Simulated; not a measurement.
Nudged elastic band run: BH$_{6}$N$_{2}$

Input:

```yaml
crystal:
  periodic: [false, false, false]
  atoms:
    - { symbol: B, position_ang: [0.032243, -0.044536, -0.312809] }
    - { symbol: H, position_ang: [0.058826, -0.37359, 0.846886] }
    - { symbol: "N", position_ang: [1.257473, 0.101336, -0.999622] }
    - { symbol: H, position_ang: [2.135835, -0.0562, -0.555782] }
    - { symbol: H, position_ang: [1.334831, 0.367253, -1.958853] }
    - { symbol: "N", position_ang: [-1.222664, 0.177824, -0.921061] }
    - { symbol: H, position_ang: [-2.079209, 0.073822, -0.422211] }
    - { symbol: H, position_ang: [-1.344049, 0.449865, -1.87399] }
    - { symbol: H, position_ang: [-0.173288, -0.695775, 4.327442] }
magnetization:
  spin_polarized: true
  initial_magnetization: 1
basis:
  gaussian: { orbitals: def2-SVP }
hamiltonian:
  xc: hf
neb:
  order_check: false
  images: 5
  f_tol: 0.05
  max_iterations: 60
  final_atoms:
    - { symbol: B, position_ang: [-0.25575374, -0.60586846, -1.17218773] }
    - { symbol: H, position_ang: [0.74658654, -0.25460153, 2.43057239] }
    - { symbol: "N", position_ang: [0.91818795, -0.10259924, -0.58582552] }
    - { symbol: H, position_ang: [1.70160129, -0.68183669, -0.37340892] }
    - { symbol: H, position_ang: [1.07820036, 0.87000452, -0.40917898] }
    - { symbol: "N", position_ang: [-1.38339725, 0.13972504, -1.54840202] }
    - { symbol: H, position_ang: [-2.19299208, -0.27998089, -1.95127175] }
    - { symbol: H, position_ang: [-1.46123064, 1.13102974, -1.43036371] }
    - { symbol: H, position_ang: [0.84879556, -0.2158735, 3.17006624] }
  initial_path:
    images:
      - { positions_ang: [[0.032243, -0.044536, -0.312809], [0.058826, -0.37359, 0.846886], [1.257473, 0.101336, -0.999622], [2.135835, -0.0562, -0.555782], [1.334831, 0.367253, -1.958853], [-1.222664, 0.177824, -0.921061], [-2.079209, 0.073822, -0.422211], [-1.344049, 0.449865, -1.87399], [-0.173288, -0.695775, 4.327442]] }
      - { positions_ang: [[0.02181049, -0.0332503, -0.20863159], [0.0417172, -0.27728935, 1.04385906], [1.28479557, 0.0685266, -0.92698515], [2.01942765, -0.34072834, -0.73147331], [1.49244283, 0.55313246, -1.64422457], [-1.26331085, 0.13701501, -0.86963316], [-2.06250331, -0.201371, -0.51696253], [-1.42281259, 0.60248974, -1.69975225], [-0.11156899, -0.50852582, 3.6838035]] }
      - { positions_ang: [[0.01137798, -0.0219646, -0.10445417], [0.02460841, -0.18098869, 1.24083213], [1.31211814, 0.0357172, -0.8543483], [1.9030203, -0.62525669, -0.90716462], [1.65005466, 0.73901193, -1.32959614], [-1.30395771, 0.09620601, -0.81820532], [-2.04579763, -0.47656401, -0.61171406], [-1.50157618, 0.75511448, -1.5255145], [-0.04984998, -0.32127664, 3.04016499]] }
      - { positions_ang: [[0.00094547, -0.0106789, -0.00027676], [0.00749961, -0.08468804, 1.43780519], [1.33944071, 0.0029078, -0.78171146], [1.78661296, -0.90978503, -1.08285593], [1.80766649, 0.92489139, -1.01496771], [-1.34460456, 0.05539702, -0.76677749], [-2.02909194, -0.75175701, -0.70646559], [-1.58033977, 0.90773923, -1.35127676], [0.01186903, -0.13402746, 2.39652649]] }
      - { positions_ang: [[-0.08462093, -0.20907542, -0.39091375], [0.25386192, -0.14132587, 1.76872759], [1.19902312, -0.03226121, -0.71641615], [1.75827573, -0.83380225, -0.8463736], [1.56451112, 0.90659577, -0.81303813], [-1.35753546, 0.08350636, -1.027319], [-2.08372532, -0.59449831, -1.12140098], [-1.54063673, 0.9821694, -1.37763907], [0.29084454, -0.16130947, 2.65437308]] }
      - { positions_ang: [[-0.17018734, -0.40747194, -0.78155074], [0.50022423, -0.1979637, 2.09964999], [1.05860554, -0.06743022, -0.65112084], [1.72993851, -0.75781947, -0.60989126], [1.32135574, 0.88830014, -0.61110856], [-1.37046635, 0.1116157, -1.28786051], [-2.1383587, -0.4372396, -1.53633637], [-1.50093368, 1.05659957, -1.40400139], [0.56982005, -0.18859149, 2.91221966]] }
      - { positions_ang: [[-0.25575374, -0.60586846, -1.17218773], [0.74658654, -0.25460153, 2.43057239], [0.91818795, -0.10259924, -0.58582552], [1.70160129, -0.68183669, -0.37340892], [1.07820036, 0.87000452, -0.40917898], [-1.38339725, 0.13972504, -1.54840202], [-2.19299208, -0.27998089, -1.95127175], [-1.46123064, 1.13102974, -1.43036371], [0.84879556, -0.2158735, 3.17006624]] }
```

Launched with:

```bash
$ dft run input.yaml --threads 1 --pin off --max-ram 2048MiB --backend cpu --events-out ev --progress --plain --runs-dir out
```

Output, in part (warnings, iteration lines, the closing report on the highest movable image, with atoms numbered from 0):

```
NEB end point (image 0): max|allowed force component| = 4.088e-3 eV/Å (the criterion of neb.relax_end_points is 1.000e-2)
NEB end point (image 6): max|allowed force component| = 1.208e-2 eV/Å (the criterion of neb.relax_end_points is 1.000e-2)
NEB iter   1: max|band force component| = 1.079e1 eV/Å  barrier→ = 3.4826 eV  barrier← = 3.1599 eV  Δτ_max = 0.2000 Å  (253 SCF iters)
NEB iter   2: max|band force component| = 2.966e0 eV/Å  barrier→ = 2.3950 eV  barrier← = 2.0723 eV  Δτ_max = 0.1977 Å  (162 SCF iters)
NEB iter   3: max|band force component| = 9.212e-1 eV/Å  barrier→ = 1.9455 eV  barrier← = 1.6228 eV  Δτ_max = 0.2000 Å  (159 SCF iters)
NEB iter   4: max|band force component| = 1.176e0 eV/Å  barrier→ = 1.6720 eV  barrier← = 1.3493 eV  Δτ_max = 0.0985 Å  (150 SCF iters)
NEB iter   5: max|band force component| = 7.113e-1 eV/Å  barrier→ = 1.5340 eV  barrier← = 1.2113 eV  Δτ_max = 0.0987 Å  (146 SCF iters)
NEB iter   6: max|band force component| = 7.712e-1 eV/Å  barrier→ = 1.4777 eV  barrier← = 1.1550 eV  CI = image 3  Δτ_max = 0.1947 Å  (151 SCF iters)
NEB iter   7: max|band force component| = 1.088e0 eV/Å  barrier→ = 1.6044 eV  barrier← = 1.2817 eV  CI = image 3  Δτ_max = 0.1912 Å  (145 SCF iters)
NEB iter   8: max|band force component| = 8.650e-1 eV/Å  barrier→ = 1.6592 eV  barrier← = 1.3365 eV  CI = image 3  Δτ_max = 0.1972 Å  (151 SCF iters)
NEB iter   9: max|band force component| = 1.014e0 eV/Å  barrier→ = 1.6517 eV  barrier← = 1.3290 eV  CI = image 3  Δτ_max = 0.2000 Å  (150 SCF iters)
NEB iter  10: max|band force component| = 1.223e0 eV/Å  barrier→ = 1.5236 eV  barrier← = 1.2009 eV  CI = image 3  Δτ_max = 0.1026 Å  (146 SCF iters)
NEB iter  11: max|band force component| = 7.421e-1 eV/Å  barrier→ = 1.4769 eV  barrier← = 1.1542 eV  CI = image 3  Δτ_max = 0.0996 Å  (142 SCF iters)
NEB iter  12: max|band force component| = 3.575e-1 eV/Å  barrier→ = 1.4776 eV  barrier← = 1.1549 eV  CI = image 3  Δτ_max = 0.1958 Å  (141 SCF iters)
NEB iter  13: max|band force component| = 5.377e-1 eV/Å  barrier→ = 1.3685 eV  barrier← = 1.0458 eV  CI = image 3  Δτ_max = 0.0994 Å  (144 SCF iters)
NEB iter  14: max|band force component| = 6.511e-1 eV/Å  barrier→ = 1.3059 eV  barrier← = 0.9832 eV  CI = image 3  Δτ_max = 0.1971 Å  (140 SCF iters)
NEB iter  15: max|band force component| = 8.330e-1 eV/Å  barrier→ = 1.1998 eV  barrier← = 0.8771 eV  CI = image 3  Δτ_max = 0.1974 Å  (140 SCF iters)
NEB iter  16: max|band force component| = 8.848e-1 eV/Å  barrier→ = 1.1253 eV  barrier← = 0.8026 eV  CI = image 3  Δτ_max = 0.1973 Å  (138 SCF iters)
NEB iter  17: max|band force component| = 8.830e-1 eV/Å  barrier→ = 1.0806 eV  barrier← = 0.7579 eV  CI = image 3  Δτ_max = 0.1946 Å  (139 SCF iters)
NEB iter  18: max|band force component| = 6.938e-1 eV/Å  barrier→ = 1.0528 eV  barrier← = 0.7301 eV  CI = image 3  Δτ_max = 0.1970 Å  (148 SCF iters)
NEB iter  19: max|band force component| = 6.508e-1 eV/Å  barrier→ = 1.0753 eV  barrier← = 0.7526 eV  CI = image 3  Δτ_max = 0.1006 Å  (150 SCF iters)
NEB iter  20: max|band force component| = 4.829e-1 eV/Å  barrier→ = 1.0190 eV  barrier← = 0.6963 eV  CI = image 3  Δτ_max = 0.0999 Å  (138 SCF iters)
NEB iter  21: max|band force component| = 4.118e-1 eV/Å  barrier→ = 1.0017 eV  barrier← = 0.6790 eV  CI = image 3  Δτ_max = 0.0511 Å  (137 SCF iters)
NEB iter  22: max|band force component| = 4.869e-1 eV/Å  barrier→ = 1.0006 eV  barrier← = 0.6779 eV  CI = image 3  Δτ_max = 0.0251 Å  (131 SCF iters)
NEB iter  23: max|band force component| = 2.095e-1 eV/Å  barrier→ = 0.9977 eV  barrier← = 0.6750 eV  CI = image 3  Δτ_max = 0.0502 Å  (135 SCF iters)
NEB iter  24: max|band force component| = 4.629e-2 eV/Å  barrier→ = 0.9964 eV  barrier← = 0.6737 eV  CI = image 3  Δτ_max = 0.0000 Å  (303 SCF iters)
Total energy: -3726.35882022 eV, -136.9411608265 hartree
Atom 0 at     0.004740    -0.019929    -0.142544 Å, force     0.024213     0.009773    -0.024244 eV/Å
Atom 1 at    -0.004399    -0.465703     1.378086 Å, force     0.005114    -0.006724     0.007619 eV/Å
Atom 2 at     1.257281     0.104756    -0.761077 Å, force     0.046438     0.018461    -0.013967 eV/Å
Atom 3 at     2.112542    -0.062186    -0.275353 Å, force    -0.026501    -0.011086     0.017708 eV/Å
Atom 4 at     1.389790     0.390549    -1.710932 Å, force    -0.030578    -0.008817     0.012097 eV/Å
Atom 5 at    -1.250760     0.206950    -0.723357 Å, force    -0.033348    -0.011397     0.005456 eV/Å
Atom 6 at    -2.099641     0.087281    -0.213354 Å, force     0.003003     0.003435    -0.002417 eV/Å
Atom 7 at    -1.389830     0.482983    -1.674682 Å, force     0.011114     0.003279     0.000611 eV/Å
Atom 8 at    -0.019724    -0.724702     2.253215 Å, force     0.000546     0.003077    -0.002863 eV/Å
Dipole moment:     0.002209     0.156586    -0.522626 e Å
```

The forces met the threshold. A vibrational analysis at the climbing image gives one clearly imaginary mode, 1549i cm⁻¹: a first-order saddle point.

Final band (atoms are numbered from 1 in the order of the input):

| image | path coordinate (Å) | energy (eV) | B1–H2 (Å) | H2–H9 (Å) |
| --- | --- | --- | --- | --- |
| 0 | 0.00 | 0.00 | 1.21 | 3.50 |
| 1 | 0.75 | 0.01 | 1.21 | 2.70 |
| 2 | 1.51 | 0.11 | 1.20 | 1.93 |
| 3 | 2.26 | 1.00 | 1.58 | 0.91 |
| 4 | 3.81 | 0.38 | 2.89 | 0.75 |
| 5 | 5.37 | 0.34 | 3.39 | 0.75 |
| 6 | 6.92 | 0.32 | 3.76 | 0.75 |

The run took 120 s on 1 thread of Arm Neoverse V1 (shared host), peak memory 0.16 GiB.
